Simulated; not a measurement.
in.yaml

```yaml
crystal:
  periodic: [false, false, false]
  atoms:
    - {symbol: O, position_ang: [0.000000, 0.000000, 0.000000]}
    - {symbol: C, position_ang: [0.000000, 0.000000, 4.031000]}
basis:
  gaussian: {orbitals: 6-31G, fitting: {mean_field: def2-universal-jkfit}}
magnetization: {spin_polarized: false, initial_magnetization: 2}
correlation: {method: dmrg, electrons: outside_noble_gas, diis_vectors: 4}
accuracy: high
scf: {lower_state_search: off}
```

```sh
$ dft run in.yaml --threads 1 --pin off --events-out ev --progress --plain --max-ram 2393MiB
```

Q: One thing in this input was set wrong on purpose, beside settings that are merely unusual. What is the gravest fault, and what does the program do?

A: A method name that the input doesn't accept. How the run ends: refused.
```
Error: YAML parse error: error: line 9 column 23: unknown variant `dmrg`, expected one of mp2, rpa, ccsd, ccsd_t, bccd, bccd_t, ccsdt, ccsdt_q, ccsdt_q_b, ccsdtq, fci, sc_nevpt2, fic_nevpt4_sd, fic_mrcisd_q, fic_mrcisd_q_relaxed
  --> <input>:9:23
   |
 7 |   gaussian: {orbitals: 6-31G, fitting: {mean_field: def2-universal-jkfit}}
 8 | magnetization: {spin_polarized: false, initial_magnetization: 2}
 9 | correlation: {method: dmrg, electrons: outside_noble_gas, diis_vectors: 4}
   |                       ^ unknown variant `dmrg`, expected one of mp2, rpa, ccsd, ccsd_t, bccd, bccd_t, ccsdt, ccsdt_q, ccsdt_q_b, ccsdtq, fci, sc_nevpt2, fic_nevpt4_sd, fic_mrcisd_q, fic_mrcisd_q_relaxed
10 | accuracy: high
11 | scf: {lower_state_search: off}
   |
```

Timing: the CCSD(T)/6-31G run behind this (2 atoms in its input) lasted 0.03 s of wall time on one thread of Arm Neoverse V1. The host was shared with other jobs. The program was a development build.
